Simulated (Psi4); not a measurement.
# CAM-B3LYP/def2-SVPD run of CH5BS (SMILES BSC)

What is the vertical singlet–triplet gap of CH5BS at CAM-B3LYP/def2-SVPD? 

The calculation is run with Psi4 1.11.

2 further runs of the same task are left out: 2 set aside as unsound or not needed.

### 1 The molecule

The species is CH5BS (8 atoms), meant as a singlet with charge 0. As SMILES, `BSC`. Geometry: relaxed at PBE0-D4/def2-TZVP.

Bond lengths: B1–S2 1.749 Å, S2–C3 1.809 Å, B1–H4 1.194 Å, B1–H5 1.193 Å, C3–H6 1.090 Å, C3–H7 1.090 Å, C3–H8 1.088 Å. Angles: B1–S2–C3 105.8°, S2–B1–H4 121.2°, S2–B1–H5 115.9°, S2–C3–H6 109.1°, S2–C3–H7 109.0°, S2–C3–H8 109.9°, H4–B1–H5 123.0°, H6–C3–H7 109.0°, H6–C3–H8 109.9°, H7–C3–H8 109.9°.

### 2 The energy at CAM-B3LYP/def2-SVPD

Contents of ch5bs.xyz:

```xyz
8
CH5BS
B     -0.869900     0.955400    -0.908000
S      0.707800     0.854100    -0.159000
C      0.741400    -0.735700     0.702900
H     -1.667800     0.075300    -0.790300
H     -1.086100     1.947800    -1.532900
H      0.910600    -0.561000     1.765100
H      1.559600    -1.337000     0.307300
H     -0.203500    -1.256000     0.559200
```

Contents of run_ase.py:

```python
import numpy as np
from ase.calculators.psi4 import Psi4
from ase.io import read

mol = read('ch5bs.xyz')
calc = Psi4(atoms=mol, method='cam-b3lyp', basis='def2-SVPD', memory='1600MB', num_threads=1, charge=0, multiplicity=1, label='psi4-calc')
calc.psi4.set_options({'puream': True, 'e_convergence': 1e-09, 'd_convergence': 1e-08, 'scf_type': 'pk', 'dft_radial_points': 99, 'dft_spherical_points': 590})
mol.calc = calc

print(f'energy: {mol.get_potential_energy():.6f} eV')
```

Started as:

```sh
$ python run_ase.py
```

psi4-calc.dat, cut to the lines that bear on the results:

```text
[...]
  Running in c1 symmetry.
[...]
  Nuclear repulsion =   94.654244908694963
[...]
  Multiplicity = 1
[...]
  Nalpha       = 16
  Nbeta        = 16
[...]
    Number of basis functions: 107
[...]
   @RKS iter   1:  -463.85062311650358   -4.36652e-01   4.01068e-03 DIIS/ADIIS
[...]
   @RKS iter  11:  -463.95812732915829   -5.74119e-12   4.44916e-09 DIIS
[...]
    Orbital Energies [Eh]
    ---------------------
    Doubly Occupied:
       1A    -88.934377     2A    -10.293442     3A     -8.026786
       4A     -6.846915     5A     -5.996216     6A     -5.990849
       7A     -5.990434     8A     -0.877110     9A     -0.735754
      10A     -0.568114    11A     -0.509159    12A     -0.507363
      13A     -0.464820    14A     -0.408444    15A     -0.369860
      16A     -0.337397
[...]
  @RKS Final Energy:  -463.95812732915829
   => Energetics <=
    Nuclear Repulsion Energy =             94.6542449086949631
    One-Electron Energy =                -824.5009695259789169
    Two-Electron Energy =                 293.5296431397023298
    DFT Exchange-Correlation Energy =     -27.6410458515767026
    Empirical Dispersion Energy =           0.0000000000000000
    VV10 Nonlocal Energy =                  0.0000000000000000
    Total Energy =                       -463.9581273291582875
[...]
 Multipole Moments:
 ------------------------------------------------------------------------------------
     Multipole            Electronic (a.u.)      Nuclear  (a.u.)        Total (a.u.)
 ------------------------------------------------------------------------------------
 L = 1.  Multiply by 2.5417464519 to convert [e a0] to [Debye]
 Dipole X            :          1.0445808           -0.9527824            0.0917985
 Dipole Y            :          3.1209297           -3.6939449           -0.5730152
 Dipole Z            :         -1.2017591            1.5476672            0.3459081
 Magnitude           :                                                    0.6755930
[...]
```

Standard output:

```text
energy: -12624.943702 eV
```

It took 20 s on 1 thread of Intel Xeon 6975P-C (Granite Rapids), shared host; peak memory 0.76 GiB.

### 3 The triplet: energy and forces at UCAM-B3LYP/def2-SVPD

Contents of run.py:

```python
import psi4

psi4.set_memory('1600 MB')
psi4.set_num_threads(1)
psi4.core.set_output_file('psi4.out', False)

mol = psi4.geometry("""
0 3
B     -0.869900     0.955400    -0.908000
S      0.707800     0.854100    -0.159000
C      0.741400    -0.735700     0.702900
H     -1.667800     0.075300    -0.790300
H     -1.086100     1.947800    -1.532900
H      0.910600    -0.561000     1.765100
H      1.559600    -1.337000     0.307300
H     -0.203500    -1.256000     0.559200
symmetry c1
""")

options = {'basis': 'def2-SVPD', 'reference': 'uks', 'puream': True, 'e_convergence': 1e-09, 'd_convergence': 1e-08, 'scf_type': 'pk', 'dft_radial_points': 99, 'dft_spherical_points': 590, 'maxiter': 200}
psi4.set_options(options)

result = psi4.gradient("cam-b3lyp")
print('gradient / Eh bohr^-1')
print(result.np.round(6))
```

Started as:

```sh
$ python run.py
```

psi4.out, cut to the lines that bear on the results:

```text
[...]
  Running in c1 symmetry.
[...]
  Nuclear repulsion =   94.654244908694963
[...]
  Multiplicity = 3
[...]
  Nalpha       = 17
  Nbeta        = 15
[...]
    Number of basis functions: 107
[...]
   @UKS iter   1:  -463.64231978690674   -2.28348e-01   4.40572e-03 ADIIS/DIIS
[...]
   @UKS iter  15:  -463.78735039864762   -2.46132e-11   4.29367e-09 DIIS
[...]
   @S^2 Observed:                2.007490427E+00
[...]
  @UKS Final Energy:  -463.78735039864762
   => Energetics <=
    Nuclear Repulsion Energy =             94.6542449086949631
    One-Electron Energy =                -823.2164279375115257
    Two-Electron Energy =                 292.4008227289893966
    DFT Exchange-Correlation Energy =     -27.6259900988204556
    Empirical Dispersion Energy =           0.0000000000000000
    VV10 Nonlocal Energy =                  0.0000000000000000
    Total Energy =                       -463.7873503986476180
[...]
 Multipole Moments:
 ------------------------------------------------------------------------------------
     Multipole            Electronic (a.u.)      Nuclear  (a.u.)        Total (a.u.)
 ------------------------------------------------------------------------------------
 L = 1.  Multiply by 2.5417464519 to convert [e a0] to [Debye]
 Dipole X            :          2.3148259           -0.9527824            1.3620435
 Dipole Y            :          2.8329604           -3.6939449           -0.8609845
 Dipole Z            :         -0.4889670            1.5476672            1.0587002
 Magnitude           :                                                    1.9280308
[...]
  -Total Gradient:
     Atom            X                  Y                   Z
    ------   -----------------  -----------------  -----------------
       1        0.074906413785    -0.004681609651     0.035481897928
       2       -0.070457587279     0.012195252275    -0.037582583588
       3        0.006230806864    -0.007706863107     0.007053178868
       4       -0.001494102388     0.004554958624    -0.003111507956
       5       -0.003693219932    -0.004325362414     0.000700402228
       6       -0.003259168840    -0.002423974928    -0.006142918929
       7       -0.006836473629     0.001862595525     0.001852762231
       8        0.004605404768     0.000525139916     0.001749613954
[...]
```

The script printed:

```text
gradient / Eh bohr^-1
[[ 0.074906 -0.004682  0.035482]
 [-0.070458  0.012195 -0.037583]
 [ 0.006231 -0.007707  0.007053]
 [-0.001494  0.004555 -0.003112]
 [-0.003693 -0.004325  0.0007  ]
 [-0.003259 -0.002424 -0.006143]
 [-0.006836  0.001863  0.001853]
 [ 0.004605  0.000525  0.00175 ]]
```

Run time: 57 s. Hardware: 1 thread of Intel Xeon 6975P-C (Granite Rapids), shared host; peak memory 0.74 GiB.

### 4 Summary of results

Level: CAM-B3LYP/def2-SVPD.

| quantity | value |
| --- | --- |
| singlet: total energy | -463.95813 Eh |
| singlet: dipole moment | 1.72 D |
| singlet: HOMO energy | -9.18 eV |
| singlet: LUMO energy | 0.04 eV |
| singlet: HOMO–LUMO gap | 9.22 eV |
| triplet: total energy | -463.78735 Eh |
| triplet: dipole moment | 4.90 D |
| triplet: HOMO energy (highest over α and β) | -4.57 eV |
| triplet: ⟨S²⟩ | 2.007 |
| triplet: largest force on an atom | 4.269 eV/Å |
| vertical energy of the triplet above the singlet | 4.647 eV |

At this shape the triplet lies 4.65 eV (448 kJ/mol) above the singlet.
